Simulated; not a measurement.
Input (SVWN5/def2-TZVPD):

Input:
```yaml
crystal:
  periodic: [false, false, false]
  atoms:
    - {symbol: C, position_ang: [-0.01425270, 0.12435824, 1.95470681]}
    - {symbol: C, position_ang: [-0.00757315, -0.19118066, 0.64278123]}
    - {symbol: C, position_ang: [-0.00245344, -0.56690684, -0.56877122]}
    - {symbol: C, position_ang: [0.01816492, 0.29533709, -1.79293461]}
    - {symbol: H, position_ang: [-0.94020781, 0.24704578, 2.51109267]}
    - {symbol: H, position_ang: [0.90535390, 0.22409239, 2.52600983]}
    - {symbol: H, position_ang: [0.03014765, 1.38655717, -1.59635947]}
    - {symbol: H, position_ang: [0.89256220, 0.07548540, -2.42067109]}
    - {symbol: H, position_ang: [-0.85116970, 0.09717232, -2.43476519]}
basis:
  gaussian:
    orbitals: def2-TZVPD
hamiltonian:
  xc: {name: SVWN5}
total_charge: -1
output: {forces: true}
```

Output:

```
WARN dft: RAYON_NUM_THREADS=4 ignored (pool sized by the plan → 4); use --threads N
Functional definition: SVWN5
integrals: 0.07 GiB planned
951 factors; their error is unknown
mean field: 0.76 GiB planned
mean field evaluation 1: about -4179.9659 eV, gradient 6.0e1 eV
mean field evaluation 2: about -4142.7724 eV, gradient 1.1e2 eV
mean field evaluation 4: about -4188.3405 eV, gradient 1.8e1 eV
mean field evaluation 8: about -4189.1715 eV, gradient 3.4e-1 eV
mean field evaluation 16: about -4189.1431 eV, gradient 5.3e-4 eV
mean field -4189.14310917 eV, -153.9481697589 hartree, gradient 1.6e-5 eV, S^2 0.000000; 0 other end points of the search recorded, 0 dependent functions left out
the calculation of the forces begins
reference -4189.14315898 eV, -153.9481715893 hartree; 15, 15 occupied and 178, 178 virtual orbitals, 951 factors
Total energy: -4189.14315898 eV, -153.9481715893 hartree
Atom 0 at    -0.014253     0.124358     1.954707 Å, force     0.002566    -0.088307    -0.453301 eV/Å
Atom 1 at    -0.007573    -0.191181     0.642781 Å, force    -0.002346    -0.047113     0.217817 eV/Å
Atom 2 at    -0.002453    -0.566907    -0.568771 Å, force     0.008814     0.429012    -0.430285 eV/Å
Atom 3 at     0.018165     0.295337    -1.792935 Å, force    -0.010927    -0.516731     0.556823 eV/Å
Atom 4 at    -0.940208     0.247046     2.511093 Å, force    -0.306133     0.039147     0.164528 eV/Å
Atom 5 at     0.905354     0.224092     2.526010 Å, force     0.304313     0.031555     0.169462 eV/Å
Atom 6 at     0.030148     1.386557    -1.596359 Å, force     0.002654     0.294951     0.125474 eV/Å
Atom 7 at     0.892562     0.075485    -2.420671 Å, force     0.210055    -0.073863    -0.173565 eV/Å
Atom 8 at    -0.851170     0.097172    -2.434765 Å, force    -0.208994    -0.068651    -0.176952 eV/Å
Dipole moment:     0.006841     0.352836    -0.303480 e Å
```
